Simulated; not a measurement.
Two isomers of C4H5F: A = `C#CCCF`, B = `C=C1CC1F`.

Gas-phase electronic energies from the program, PBE0-D4/def2-TZVP geometries. CCSD(T)/CBS is the MP2 limit (def2-TZVPP, def2-QZVPP) plus CCSD(T) − MP2 in def2-TZVPP, frozen cores. DFT in def2-TZVPP. Each species was taken in one conformer, which may not be the lowest.

A:

```xyz
10

C    -1.7988   -1.1737   -0.8046
C    -1.0519   -0.5005   -0.1505
C    -0.1370    0.3198    0.6231
C     1.2100    0.5161   -0.0454
F     1.8904   -0.6800   -0.1130
H    -2.4603   -1.7756   -1.3813
H    -0.5803    1.3084    0.7883
H     0.0191   -0.1257    1.6109
H     1.8178    1.2157    0.5361
H     1.0909    0.8955   -1.0637
```

B:

Z-matrix (Å, degrees):
```
C
C 1 1.468
C 1 1.511 2 58.3
H 1 1.086 2 116.7 3 -106.0
H 1 1.086 2 120.8 3 106.1
C 2 1.314 1 149.0 3 174.9
F 3 1.365 1 118.3 2 -109.1
H 3 1.086 1 119.0 2 110.4
H 6 1.085 2 121.0 1 -173.9
H 6 1.085 2 121.4 1 5.5
```

(1) Which is lower in electronic energy at CCSD(T)/CBS, and by how much? (An estimate is asked.)

(2) Give E(B) − E(A) in kJ/mol with r2SCAN-D4, BLYP-D4, PBE-D4, CCSD/def2-TZVPP, ωB97M-V, B2PLYP, HF/def2-TZVPP. (An estimate is asked.)

(3) Does the order hold for the free energy at 298.15 K (harmonic terms from PBE0-D4)? (An estimate is asked.)

Largest T1 diagnostic: 0.011.

Results:

(1) Computed: A, by 33.2 kJ/mol.

(2) The calculation gave: r2SCAN-D4 8.4, BLYP-D4 23.7, PBE-D4 0.9, CCSD/def2-TZVPP 33.5, ωB97M-V 20.2, B2PLYP 32.1, HF/def2-TZVPP 44.9. None reverses the order clearly.

(3) The program gave: Yes: G(B) − G(A) = +35.3 kJ/mol, for one conformer each.

At CCSD(T), def2-SVP lies −10.5 kJ/mol from the extrapolated value and def2-TZVPP −1.1 kJ/mol. Leaving LDA and LC-ωPBE aside and taking each functional with its dispersion term where it has one, the values spread over 31.2 kJ/mol, from PBE-D4 to B2PLYP. LDA lies −15.5 kJ/mol from PBE without D4.

Wall-clock times of runs on species here (10 atoms): BLYP-D4/def2-TZVPP single point (2 runs), 1.8 to 3.5 s each; LC-wPBE/def2-TZVPP single point (2 runs), 2.1 to 4.2 s each; r2SCAN-D4/def2-TZVPP single point (2 runs), 3.5 to 7 s each; wB97M-V/def2-TZVPP single point (2 runs), 7.5 to 15 s each; PBE0-D4/def2-TZVP relaxation (2 runs), 22 to 51 s each; PBE0-D4/def2-TZVP vibrational analysis (2 runs), 1.8 to 4.7 min each. They ran on 2 to 4 threads of Intel Xeon Platinum 8259CL (where recorded). Some hosts were shared, and the program was a development build.
